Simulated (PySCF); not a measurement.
Order these species by their calculated properties.

Each SMILES stands for a single optimised conformer of the isolated species, non-relativistic unless stated; the electronic structure was computed with PySCF and density fitting.

The conformers computed, where there is a choice (atom-mapped SMILES and torsion angles):
- `[O:1]=[CH:2][c:3]1[n:4][n:5][c:6]([C:7]([F:8])([F:9])[F:10])[o:11]1`: O1–C2–C3–N4 180°, N5–C6–C7–F8 0°
- `[CH2:1]=[CH:2]/[CH:3]=[CH:4]\[C:5]([F:6])=[C:7]([F:8])[F:9]`: C1–C2–C3–C4 180°, C3–C4–C5–F6 0°
- `[CH:1]#[C:2][CH2:3][n:4]1[cH:5][cH:6][p:7][c:8]1[F:9]`: C2–C3–N4–C5 79°
- `[O:1]=[CH:2][C:3]1=[C:4]([Cl:5])[CH:6]=[CH:7][C@@H:8]1[F:9]`: O1–C2–C3–C4 0°
- `[O:1]=[C:2]=[C:3]([CH:4]=[O:5])[C:6]([Cl:7])([Cl:8])[Cl:9]`: C2–C3–C4–O5 0°, C2–C3–C6–Cl7 4°
- `[CH2:1]=[CH:2][CH2:3][P:4]1[CH:5]=[C:6]1[F:7]`: C1–C2–C3–P4 103°, C2–C3–P4–C5 -35°
- `[CH:1]#[C:2][C@H:3]([CH3:4])[C:5]([F:6])=[C:7]([F:8])[F:9]`: C2–C3–C5–F6 -131°

The conformers of `NC1CCCC1` aren't listed.

Task: Rank by electronic spatial extent ⟨r²⟩ about the centre of nuclear charge, lowest first (CAM-B3LYP/def2-SVPD at GFN2-xTB geometries).
A. `F[SiH]` [singlet]
B. `C=C/C=C\C(F)=C(F)F`
C. `C#CCN1C=CP=C1F`
D. `O=CC1=NN=C(C(F)(F)F)O1`

Result: A (105 bohr²), C (1340 bohr²), B (1571 bohr²), D (1759 bohr²).

Task: Rank by dipole moment, lowest first (CAM-B3LYP/def2-SVPD at GFN2-xTB geometries).
A. `F[SiH]` [singlet]
B. `O=CC1=NN=C(C(F)(F)F)O1`
C. `C#CCn1ccpc1F`
D. `C=C/C=C\C(F)=C(F)F`
E. `O=CC1=C(Cl)C=C[C@@H]1F`

Result: B (0.83 D), A (1.33 D), D (1.80 D), C (3.45 D), E (4.23 D).

Task: By how much do the two ends of that ranking differ?

Result: By 3.40 D, between `O=CC1=C(Cl)C=C[C@@H]1F` and `O=Cc1nnc(C(F)(F)F)o1`.

Task: Rank by lowest singlet excitation, lowest first (TDDFT CAM-B3LYP/def2-SVPD at GFN2-xTB geometries).
A. `F[SiH]` [singlet]
B. `NC1CCCC1`
C. `O=CC1=C(Cl)C=C[C@@H]1F`
D. `C#CCN1C=CP=C1F`
E. `O=Cc1nnc(C(F)(F)F)o1`
F. `C=C/C=C\C(=C(F)F)F`

Result: A (2.98 eV), C (3.36 eV), E (3.72 eV), F (4.94 eV), D (5.50 eV), B (6.25 eV).

Task: Give the two extremes of that set as wavelengths.

Result: `F[SiH]` [singlet state]: 415 nm; `NC1CCCC1`: 198 nm.

Task: Rank by HOMO–LUMO gap, lowest first (CAM-B3LYP/def2-SVPD at GFN2-xTB geometries).
A. `C=C/C=C\C(F)=C(F)F`
B. `O=Cc1nnc(C(F)(F)F)o1`
C. `NC1CCCC1`
D. `c1cpc(F)n1CC#C`
E. `F[SiH]` [singlet]

Result: E (6.84 eV), A (7.02 eV), B (8.17 eV), D (8.34 eV), C (9.44 eV).

Task: By how much do the two ends of that ranking differ?

Result: By 2.60 eV, between `NC1CCCC1` and `F[SiH]` [singlet state].

Task: Rank by smallest rotational constant, lowest first (GFN2-xTB).
A. `F[SiH]` [singlet]
B. `C#C[C@H](C)C(F)=C(F)F`
C. `C#CCn1ccpc1F`
D. `C=CCP1C=C1F`
E. `O=CC1=C(Cl)C=C[C@@H]1F`
F. `O=C=C(C=O)C(Cl)(Cl)Cl`
G. `O=Cc1nnc(C(F)(F)F)o1`

Result: G (0.583 GHz), F (0.697 GHz), E (0.786 GHz), C (0.851 GHz), B (1.044 GHz), D (1.390 GHz), A (15.244 GHz).

Task: Give the two extremes of that set in cm⁻¹.

Result: `O=Cc1nnc(C(F)(F)F)o1`: 0.0194 cm⁻¹; `F[SiH]` [singlet state]: 0.5085 cm⁻¹.

Task: Rank by HOMO energy, lowest first (CAM-B3LYP/def2-SVPD at GFN2-xTB geometries).
A. `O=CC1=C(Cl)C=C[C@@H]1F`
B. `NC1CCCC1`
C. `F[SiH]` [singlet]
D. `O=Cc1nnc(C(F)(F)F)o1`
E. `C=C/C=C\C(F)=C(F)F`

Result: D (-10.42 eV), A (-8.65 eV), C (-8.42 eV), B (-8.09 eV), E (-7.71 eV).

Task: Give the two extremes of that set in hartree.

Result: `O=Cc1nnc(C(F)(F)F)o1`: -0.383 Eh; `C=C/C=C\C(F)=C(F)F`: -0.283 Eh.

Cost: 9 timed runs behind this (inputs of 3 to 17 atoms) took 1.1 s to 2.5 min of wall time each (median 78 s), on one thread of various Arm Neoverse and Intel Xeon processors (where recorded). For example: TDDFT CAM-B3LYP/def2-SVPD (6 runs, 3 to 17 atoms), 1.1 s to 2.5 min each; TDDFT B3LYP/def2-SVPD (2 runs, 13 to 14 atoms), 71 to 95 s each. The times give a sense of scale, and aren't a controlled comparison. Some hosts were shared with other jobs.
